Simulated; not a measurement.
Born–Oppenheimer molecular dynamics of BH₄NO (7 atoms, charge 0, multiplicity 1). It starts at the highest image of a converged band. Of that band: Neighbouring images differ by up to 2.8 eV, so the band resolves the path poorly. A vibrational analysis at the climbing image gives one clearly imaginary mode, 155i cm⁻¹: a first-order saddle point.

All numbers below come from an electronic-structure code, RKS PBE0/def2-SVP.

| Item | Value |
| --- | --- |
| ensemble | NVE (velocity Verlet) |
| time step | 0.5 fs |
| steps asked | 200 |
| starting velocities drawn for | 100 K |
| seed | 6578 |

Frames 0.5 fs apart, positions in Å.

Velocities at 75 fs (Å/ps):

```
B 0.04 0.01 1.25
N 1.79 1.42 -0.46
H -5.80 -7.76 -1.44
H -8.80 -1.96 0.79
H -4.91 -3.71 7.69
O -0.45 -1.14 -1.43
H 1.28 11.63 8.65
```

```xyz
7
Properties=species:S:1:pos:R:3 time_fs=75 energy_less_start_eV=0.032 T=51
B -0.586 -0.062 -1.045
N 1.240 0.165 1.778
H 1.367 1.055 2.276
H 2.009 -0.432 2.153
H 1.527 0.397 0.809
O -1.639 -0.671 -0.603
H -2.549 -0.435 -0.861
7
Properties=species:S:1:pos:R:3 time_fs=75.5 energy_less_start_eV=0.024 T=64
B -0.586 -0.062 -1.044
N 1.241 0.166 1.777
H 1.364 1.051 2.275
H 2.003 -0.433 2.153
H 1.524 0.395 0.814
O -1.639 -0.672 -0.603
H -2.548 -0.429 -0.856
7
Properties=species:S:1:pos:R:3 time_fs=76 energy_less_start_eV=0.017 T=74
B -0.586 -0.062 -1.044
N 1.242 0.167 1.777
H 1.361 1.047 2.274
H 1.997 -0.432 2.152
H 1.521 0.392 0.819
O -1.639 -0.672 -0.604
H -2.545 -0.424 -0.852
7
Properties=species:S:1:pos:R:3 time_fs=76.5 energy_less_start_eV=0.014 T=78
B -0.586 -0.062 -1.043
N 1.243 0.167 1.777
H 1.357 1.043 2.274
H 1.989 -0.431 2.150
H 1.518 0.389 0.824
O -1.640 -0.673 -0.605
H -2.542 -0.418 -0.847
7
Properties=species:S:1:pos:R:3 time_fs=77 energy_less_start_eV=0.016 T=76
B -0.586 -0.062 -1.042
N 1.244 0.168 1.777
H 1.353 1.040 2.274
H 1.981 -0.430 2.148
H 1.515 0.386 0.828
O -1.640 -0.673 -0.606
H -2.539 -0.413 -0.842
7
Properties=species:S:1:pos:R:3 time_fs=77.5 energy_less_start_eV=0.021 T=68
B -0.586 -0.062 -1.042
N 1.246 0.168 1.776
H 1.349 1.037 2.275
H 1.973 -0.429 2.146
H 1.513 0.383 0.832
O -1.640 -0.674 -0.606
H -2.536 -0.408 -0.837
7
Properties=species:S:1:pos:R:3 time_fs=78 energy_less_start_eV=0.027 T=59
B -0.586 -0.062 -1.041
N 1.247 0.169 1.776
H 1.346 1.036 2.276
H 1.966 -0.429 2.144
H 1.510 0.380 0.833
O -1.641 -0.674 -0.607
H -2.533 -0.402 -0.832
7
Properties=species:S:1:pos:R:3 time_fs=78.5 energy_less_start_eV=0.031 T=53
B -0.586 -0.062 -1.040
N 1.248 0.169 1.776
H 1.342 1.037 2.279
H 1.959 -0.429 2.143
H 1.508 0.377 0.833
O -1.641 -0.675 -0.608
H -2.530 -0.397 -0.827
7
Properties=species:S:1:pos:R:3 time_fs=79 energy_less_start_eV=0.031 T=53
B -0.586 -0.062 -1.039
N 1.248 0.170 1.776
H 1.338 1.038 2.282
H 1.954 -0.432 2.142
H 1.507 0.375 0.830
O -1.641 -0.675 -0.609
H -2.529 -0.391 -0.823
7
Properties=species:S:1:pos:R:3 time_fs=79.5 energy_less_start_eV=0.027 T=60
B -0.586 -0.062 -1.039
N 1.249 0.170 1.776
H 1.334 1.041 2.286
H 1.952 -0.436 2.142
H 1.506 0.373 0.826
O -1.641 -0.676 -0.609
H -2.529 -0.385 -0.819
7
Properties=species:S:1:pos:R:3 time_fs=80 energy_less_start_eV=0.020 T=70
B -0.586 -0.062 -1.038
N 1.250 0.171 1.776
H 1.330 1.044 2.290
H 1.950 -0.441 2.143
H 1.506 0.371 0.820
O -1.641 -0.677 -0.610
H -2.530 -0.378 -0.815
7
Properties=species:S:1:pos:R:3 time_fs=80.5 energy_less_start_eV=0.014 T=78
B -0.586 -0.062 -1.037
N 1.250 0.171 1.776
H 1.326 1.047 2.294
H 1.950 -0.448 2.144
H 1.506 0.369 0.812
O -1.641 -0.677 -0.611
H -2.531 -0.371 -0.811
```

Of the whole run (100 fs, mean temperature of the second half 57 K): The conserved energy stayed within 0.11 meV per atom of its start (net change 0.017 meV per atom), so the integration is sound. A run of 0.1 ps of so small a system gives no equilibrium averages. The orbitals stay closed-shell, which can raise the energy where a bond breaks towards radicals; this wasn't checked here.

The run took 5.3 min on 1 thread of Intel(R) Xeon(R) Platinum 8259CL CPU @ 2.50GHz (Skylake/Cascade Lake), with other jobs on the host, peak memory 0.12 GiB.
